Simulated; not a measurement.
Program: an electronic-structure code. Geometries: PBE0-D4/def2-TZVP. ΔE: electronic, gas phase. CBS: MP2 limit from def2 TZ/QZ plus the TZ coupled-cluster correction, frozen cores. This one scheme is used for every species. DFT in def2-TZVPP. One conformer a species, not always the lowest.

Consider the substitution at a C–N bond: `CC(N)F` + H₂S → `CC(F)S` + NH₃.

| level | ΔE (eV) |
| --- | --- |
| LDA (SPW92) | 0.22 |
| BLYP-D4 | 0.14 |
| r2SCAN0-D4 | 0.19 |
| BLYP | 0.18 |
| r2SCANh | 0.18 |
| CCSD/def2-SVP | 0.39 |
| MP2/def2-TZVPP | 0.15 |
| CCSD/def2-TZVPP | 0.21 |

(1) What does CCSD(T)/CBS give? (An estimate is asked.)

Largest T1 diagnostic among the species: 0.011.

Answers

(1) The program gave: +0.14 eV. The listed levels differ from it by 0.08, 0.00, 0.05, 0.04, 0.04, 0.25, 0.01, 0.07 eV.

At CCSD(T), def2-SVP lies +0.23 eV from the extrapolated value and def2-TZVPP +0.04 eV. From BLYP to BHLYP (50 % exact exchange), in def2-TZVPP and without D4, ΔE moves by +0.06 eV. In def2-TZVPP, CCSD(T) changes the Hartree–Fock value by −0.11 eV (the triples alone add −0.02 eV) and MP2 changes it by −0.15 eV.

CCSD(T)/CBS has its own doubt, a few kJ/mol and more with outer-core shells, so smaller differences from it don't rank the levels.

Wall-clock times of runs on species here (3 to 10 atoms): BLYP-D4/def2-TZVPP single point (4 runs), 0.2 to 6 s each; PBE0-D4/def2-TZVP vibrational analysis (4 runs), 2.9 s to 4.3 min each. They ran on 2 threads of various AMD EPYC, Arm Neoverse and Intel Xeon processors (where recorded). Some hosts were shared with other jobs. The program was a development build.
